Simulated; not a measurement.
C5H10O can be A, `OC1CCCC1`, or B, `C=COC(C)C`.

Isolated molecules relaxed with PBE0-D4/def2-TZVP; ΔE leaves out vibrations. CCSD(T)/CBS is the MP2 limit (def2-TZVPP, def2-QZVPP) plus CCSD(T) − MP2 in def2-TZVPP, frozen cores. Functionals use def2-TZVPP. Each species was taken in one conformer, which may not be the lowest.

Problem. Which isomer does CCSD(T)/CBS put lower? Give the gap. (Best estimate.)

Solution. The program gave: A, by 17.8 kcal/mol.

Problem. Give E(B) − E(A) in kcal/mol with HF/def2-TZVPP, CCSD/def2-TZVPP, CCSD(T)/def2-SVP, CCSD(T)/def2-TZVPP, BLYP-D4, PBE0-D4, MP2/def2-TZVPP. (Estimate.)

Solution. The calculation gave: HF/def2-TZVPP 13.3, CCSD/def2-TZVPP 18.2, CCSD(T)/def2-SVP 16.6, CCSD(T)/def2-TZVPP 17.7, BLYP-D4 9.5, PBE0-D4 19.7, MP2/def2-TZVPP 20.1. None reverses the order clearly.

Problem. Does the order hold for the free energy at 298.15 K (harmonic terms from PBE0-D4)? (Best estimate.)

Solution. Computed: Yes: G(B) − G(A) = +15.2 kcal/mol, for one conformer each. Modes under 60 cm⁻¹, often nearly free rotors, make the harmonic entropy too high.

Largest T1 diagnostic: 0.012.

Leaving LDA and LC-ωPBE aside and taking each functional with its dispersion term where it has one, the values, not all of them listed here, spread over 12.2 kcal/mol, from BLYP-D4 to PBE-QIDH. LDA lies +4.7 kcal/mol from PBE without D4. From PBE to PBE0 (25 % exact exchange), in def2-TZVPP and without D4, E(B) − E(A) moves by +3.7 kcal/mol.

Wall-clock times of runs on species here (16 atoms): PBE0-D4/def2-TZVPP single point (2 runs), 2.1 to 2.9 s each; BLYP-D4/def2-TZVPP single point (2 runs), 3.2 to 4.3 s each; CCSD(T)/def2-TZVPP single point (2 runs), 8.5 to 9.5 s each; PBE0-D4/def2-TZVP vibrational analysis (2 runs), 1.7 to 2.5 min each. They ran on one NVIDIA H100 GPU, with 2 threads of AMD EPYC 7R13. The hosts and some GPUs were shared with other jobs. The program was a development build.
